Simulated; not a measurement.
Input for the program: R-B97M-V/def2-TZVPPD on CHF3 (SMILES FC(F)F) with ghost functions. Files ending in .json are basis or fitting sets from the Basis Set Exchange.

Input:
```yaml
crystal:
  periodic: [false, false, false]
  atoms:
    - {symbol: F, position_ang: [1.28535971, 0.47925564, 3.79075320]}
    - {symbol: C, position_ang: [0.06228137, 0.10191875, 3.37484227]}
    - {symbol: F, position_ang: [-0.82740929, 0.99873007, 3.83906074]}
    - {symbol: F, position_ang: [-0.21737499, -1.08793222, 3.93820790]}
    - {symbol: H, position_ang: [0.02154241, 0.03818913, 2.28540764]}
basis:
  gaussian:
    orbitals: def2-TZVPPD.json
    ghost_atoms:
      - {symbol: N, position_ang: [-0.07332316, -0.09997725, 0.02944916]}
      - {symbol: H, position_ang: [0.71954927, -0.60629838, -0.34933041]}
      - {symbol: H, position_ang: [-0.91135449, -0.58099922, -0.27843413]}
      - {symbol: H, position_ang: [-0.07790056, 0.81735182, -0.40294962]}
hamiltonian:
  xc: {name: B97M-V}
scf: {lower_state_search: off}
```

It printed:

```
WARN dft: RAYON_NUM_THREADS=1 ignored (pool sized by the plan → 1); use --threads N
Functional definition: B97M-V
these checks for a lower state are left out or cut short: stability, starts, cluster_reference, orbital_swaps, neighbouring_geometries, increment
integrals: 0.18 GiB planned
1157 factors; their error is unknown
mean field: 1.35 GiB planned
mean field evaluation 1: about -9203.5641 eV, gradient 3.7e1 eV
mean field evaluation 2: about -9201.8866 eV, gradient 5.1e1 eV
mean field evaluation 4: about -9205.2273 eV, gradient 1.3e0 eV
mean field evaluation 8: about -9205.2150 eV, gradient 3.9e-1 eV
mean field evaluation 16: about -9205.2151 eV, gradient 2.1e-5 eV
mean field -9205.21508803 eV, -338.2854149663 hartree, gradient 1.8e-6 eV, S^2 0.000000; 0 other end points of the search recorded, 0 dependent functions left out
reference -9205.21516050 eV, -338.2854176294 hartree; 17, 17 occupied and 245, 245 virtual orbitals, 1157 factors
Total energy: -9205.21516050 eV, -338.2854176294 hartree
Checks for a lower state left out: stability, starts, cluster_reference, orbital_swaps, neighbouring_geometries, increment
```

Self-consistency was reached.

Cost: about 8 core-seconds (a rough figure).
